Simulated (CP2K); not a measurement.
**PBE/def2-TZVP run of C2H2S (SMILES C=C=S)**

Aim: the energy change on altering one bond length of C2H2S at PBE/def2-TZVP, from 2 runs. 

The calculation is run with CP2K 2026.2.

2 further runs of the same task are left out: 1 that didn't finish, 1 set aside as unsound or not needed.

### Step 1. The system as given

The species is C2H2S (5 atoms), meant as a singlet with charge 0. As SMILES, `C=C=S`. The coordinates come from a PBE0-D4/def2-TZVP relaxation.

Bond lengths: C1–C2 1.303 Å, C2–S3 1.551 Å, C1–H4 1.084 Å, C1–H5 1.084 Å. Angles: C1–C2–S3 180.0°, C2–C1–H4 120.5°, C2–C1–H5 120.5°, H4–C1–H5 118.9°.

### Step 2. The energy at PBE/def2-TZVP

Contents of gas.inp:

```
&GLOBAL
   PROJECT gas
   RUN_TYPE ENERGY
   PRINT_LEVEL MEDIUM
&END GLOBAL

&FORCE_EVAL
   METHOD QS
   &DFT
      BASIS_SET_FILE_NAME ./def2_tzvp.basis
      POTENTIAL_FILE_NAME POTENTIAL
      &QS
         METHOD GAPW
         EPS_DEFAULT 1.0E-10
      &END QS
      &MGRID
         CUTOFF 280
         REL_CUTOFF 50
         NGRIDS 4
      &END MGRID
      &POISSON
         PERIODIC NONE
         POISSON_SOLVER MULTIPOLE
      &END POISSON
      &SCF
         SCF_GUESS ATOMIC
         EPS_SCF 1.0E-07
         MAX_SCF 80
         ADDED_MOS 3
         &DIAGONALIZATION
            ALGORITHM STANDARD
         &END DIAGONALIZATION
         &MIXING
            METHOD PULAY_MIXING
            ALPHA 0.3
            NBUFFER 8
         &END MIXING
      &END SCF
      &XC
         &XC_FUNCTIONAL
            &GGA_X_PBE
            &END GGA_X_PBE
            &GGA_C_PBE
            &END GGA_C_PBE
         &END XC_FUNCTIONAL
      &END XC
      &PRINT
         &MOMENTS
            PERIODIC F
            REFERENCE COM
            MAX_MOMENT 1
         &END MOMENTS
         &MO ON
            ENERGIES T
            OCCUPATION_NUMBERS T
            NDIGITS 6
            &EACH
               QS_SCF 0
            &END EACH
            ADD_LAST NUMERIC
         &END MO
         &LOWDIN ON
         &END LOWDIN
         &HIRSHFELD OFF
         &END HIRSHFELD
         &MO_MOLDEN ON
            NDIGITS 8
         &END MO_MOLDEN
      &END PRINT
   &END DFT
   &SUBSYS
      &CELL
         ABC 10.4 8.9 8.4
         PERIODIC NONE
      &END CELL
      &COORD
         SCALED T
         C    0.58212500   0.47476573   0.48882143
         C    0.46974038   0.53450169   0.46238214
         S    0.33597596   0.60559157   0.43092381
         H    0.66402404   0.50463989   0.41561429
         H    0.59519808   0.39440843   0.58438571
      &END COORD
      &KIND C
         BASIS_SET def2-TZVP
         POTENTIAL ALL
         LEBEDEV_GRID 194
         RADIAL_GRID 100
      &END KIND
      &KIND S
         BASIS_SET def2-TZVP
         POTENTIAL ALL
         LEBEDEV_GRID 194
         RADIAL_GRID 100
      &END KIND
      &KIND H
         BASIS_SET def2-TZVP
         POTENTIAL ALL
         LEBEDEV_GRID 194
         RADIAL_GRID 100
      &END KIND
   &END SUBSYS
&END FORCE_EVAL
```

Launch:

```console
$ OMP_NUM_THREADS=1 cp2k.psmp gas.inp > gas.out
```

Log:

```text
CP2K| version string:                                       CP2K version 2026.2
[...]
 GLOBAL| Method name                                                        CP2K
[...]
 GLOBAL| Run type                                                         ENERGY
[...]
 DFT| Spin restricted Kohn-Sham (RKS) calculation                            RKS
 DFT| Multiplicity                                                             1
[...]
 DFT| Charge                                                                   0
[...]
 FUNCTIONAL| GGA_X_PBE:
[...]
 FUNCTIONAL| GGA_C_PBE:
[...]
 QS| Method:                                                                GAPW
[...]
 QS| Density cutoff [a.u.]:                                                140.0
[...]
 QS| Relative density cutoff [a.u.]:                                        25.0
[...]
                             - Atoms:                                          5
[...]
                             - Spherical basis functions:                    111
[...]
 Number of electrons:                                                         30
[...]
     1 NoMix/Diag. 0.30E+00    0.8     0.31942898      -475.7505290290 -4.76E+02
[...]
    58 Pulay/Diag. 0.30E+00    0.8     0.00000008      -475.3277216777  2.68E-07
  *** SCF run converged in    58 steps ***
[...]
  Overlap energy of the core charge distribution:               0.00001342192079
  Self energy of the core charge distribution:               -232.98993328468120
  Core Hamiltonian energy:                                   -242.05945912715319
  Hartree energy:                                              65.16806908956713
  Exchange-correlation energy:                                 -8.38084585965322
[...]
                     Mulliken Population Analysis
 #  Atom  Element  Kind  Atomic population                           Net charge
       1     C        1          6.275096                             -0.275096
       2     C        1          5.938251                              0.061749
       3     S        2         16.100138                             -0.100138
       4     H        3          0.843687                              0.156313
       5     H        3          0.842828                              0.157172
 # Total charge                             30.000000                 -0.000000
[...]
  Dipole moment [Debye]
    X=  0.9011440E+00 Y= -0.4119042E+00 Z=  0.1735497E+00  Total=      1.0059051
 ENERGY| Total FORCE_EVAL ( QS ) energy [hartree]           -475.327721677729528
[...]
```

Wall time 48 s (1 thread of Arm Neoverse V2, shared host); peak memory 0.72 GiB.

### Step 3. The distorted shape at the same level

Contents of job.inp:

```
&FORCE_EVAL
  METHOD QUICKSTEP
  &DFT
    BASIS_SET_FILE_NAME ./def2_tzvp.basis
    POTENTIAL_FILE_NAME POTENTIAL
    # Quickstep
    &QS
      METHOD GAPW
      EPS_DEFAULT 1.0E-10
    &END QS
    # plane-wave cutoff in Ry
    &MGRID
      CUTOFF 280
      REL_CUTOFF 50
      NGRIDS 4
    &END MGRID
    # cluster boundary conditions
    &POISSON
      PERIODIC NONE
      POISSON_SOLVER MULTIPOLE
    &END POISSON
    &SCF
      SCF_GUESS ATOMIC
      EPS_SCF 1.0E-06
      MAX_SCF 40
      &OT
        MINIMIZER CG
        PRECONDITIONER FULL_SINGLE_INVERSE
        LINESEARCH 3PNT
      &END OT
      &OUTER_SCF
        EPS_SCF 1.0E-06
        MAX_SCF 10
      &END OUTER_SCF
    &END SCF
    # exchange and correlation
    &XC
      &XC_FUNCTIONAL
        &GGA_X_PBE
        &END GGA_X_PBE
        &GGA_C_PBE
        &END GGA_C_PBE
      &END XC_FUNCTIONAL
    &END XC
    &PRINT
      &MOMENTS
        PERIODIC F
        REFERENCE COM
        MAX_MOMENT 1
      &END MOMENTS
      &MO_CUBES
        NLUMO 3
        NHOMO -1
        WRITE_CUBE F
      &END MO_CUBES
      &LOWDIN ON
      &END LOWDIN
      &HIRSHFELD OFF
      &END HIRSHFELD
      &MO_MOLDEN ON
        NDIGITS 8
        NLUMO 3
      &END MO_MOLDEN
    &END PRINT
  &END DFT
  # structure
  &SUBSYS
    # vacuum box
    &CELL
      ABC 10.4 9.2 8.8
      PERIODIC NONE
    &END CELL
    &COORD
      C      0.480232     0.108238    -0.297227
      C     -0.688568     0.639888    -0.519317
      S     -2.079718     1.272588    -0.783567
      H      1.331982     0.374118    -0.912167
      H      0.684170    -0.964520     0.906870
    &END COORD
    &TOPOLOGY
      &CENTER_COORDINATES
      &END CENTER_COORDINATES
    &END TOPOLOGY
    &KIND C
      BASIS_SET def2-TZVP
      POTENTIAL ALL
      LEBEDEV_GRID 194
      RADIAL_GRID 100
    &END KIND
    &KIND S
      BASIS_SET def2-TZVP
      POTENTIAL ALL
      LEBEDEV_GRID 194
      RADIAL_GRID 100
    &END KIND
    &KIND H
      BASIS_SET def2-TZVP
      POTENTIAL ALL
      LEBEDEV_GRID 194
      RADIAL_GRID 100
    &END KIND
  &END SUBSYS
&END FORCE_EVAL

&GLOBAL
  PROJECT job
  RUN_TYPE ENERGY
  PRINT_LEVEL MEDIUM
&END GLOBAL
```

Launch:

```console
$ OMP_NUM_THREADS=1 cp2k.psmp job.inp > job.out
```

Log:

```text
CP2K| version string:                                       CP2K version 2026.2
[...]
 GLOBAL| Method name                                                        CP2K
[...]
 GLOBAL| Run type                                                         ENERGY
[...]
 DFT| Spin restricted Kohn-Sham (RKS) calculation                            RKS
 DFT| Multiplicity                                                             1
[...]
 DFT| Charge                                                                   0
[...]
 FUNCTIONAL| GGA_X_PBE:
[...]
 FUNCTIONAL| GGA_C_PBE:
[...]
 QS| Method:                                                                GAPW
[...]
 QS| Density cutoff [a.u.]:                                                140.0
[...]
 QS| Relative density cutoff [a.u.]:                                        25.0
[...]
                             - Atoms:                                          5
[...]
                             - Spherical basis functions:                    111
[...]
 Number of electrons:                                                         30
[...]
     1 OT CG       0.64E-01    0.8     0.95177314      -452.3269767294 -4.52E+02
[...]
    15 OT CG       0.27E-03    0.8     0.00000080      -475.2550164574 -6.82E-13
  *** SCF run converged in    15 steps ***
[...]
  Overlap energy of the core charge distribution:               0.00001238892125
  Self energy of the core charge distribution:               -232.98993328468120
  Core Hamiltonian energy:                                   -242.35522300951860
  Hartree energy:                                              65.43675899615279
  Exchange-correlation energy:                                 -8.25600622902648
[...]
                     Mulliken Population Analysis
 #  Atom  Element  Kind  Atomic population                           Net charge
       1     C        1          6.266624                             -0.266624
       2     C        1          5.943153                              0.056847
       3     S        2         16.096709                             -0.096709
       4     H        3          0.837513                              0.162487
       5     H        3          0.856001                              0.143999
 # Total charge                             30.000000                  0.000000
[...]
  Dipole moment [Debye]
    X=  0.8681552E+00 Y= -0.4295045E+00 Z=  0.2065045E+00  Total=      0.9903593
[...]
 HOMO - LUMO gap [eV] :    1.829354
 ENERGY| Total FORCE_EVAL ( QS ) energy [hartree]           -475.255016457398710
[...]
```

Wall time 5.7 min (1 thread of Arm Neoverse V2, shared host); peak memory 0.5 GiB.

### Step 4. Summary of results

Level: PBE/def2-TZVP.

```
                                                         quantity          value
                                        first shape: total energy  -475.32772 Eh
                                       first shape: dipole moment         1.01 D
                                         first shape: HOMO energy       -5.51 eV
                                         first shape: LUMO energy       -3.05 eV
                                       first shape: HOMO–LUMO gap        2.46 eV
                                    distorted shape: total energy  -475.25502 Eh
                                   distorted shape: dipole moment         0.99 D
                                     distorted shape: HOMO energy       -5.51 eV
                                     distorted shape: LUMO energy       -3.69 eV
                                   distorted shape: HOMO–LUMO gap        1.83 eV
energy change with the C1–H5 bond stretched from 1.084 to 1.625 Å       1.978 eV
```

One bond (distorted shape) is far stretched, which a spin-restricted single reference describes badly; a broken-symmetry solution may lie lower. With the C1–H5 bond stretched from 1.084 to 1.625 Å the energy rises by 1.98 eV (191 kJ/mol). The first shape isn't relaxed at this level, so the change isn't measured from a minimum. A restricted reference can't describe the breaking bond well at this length.
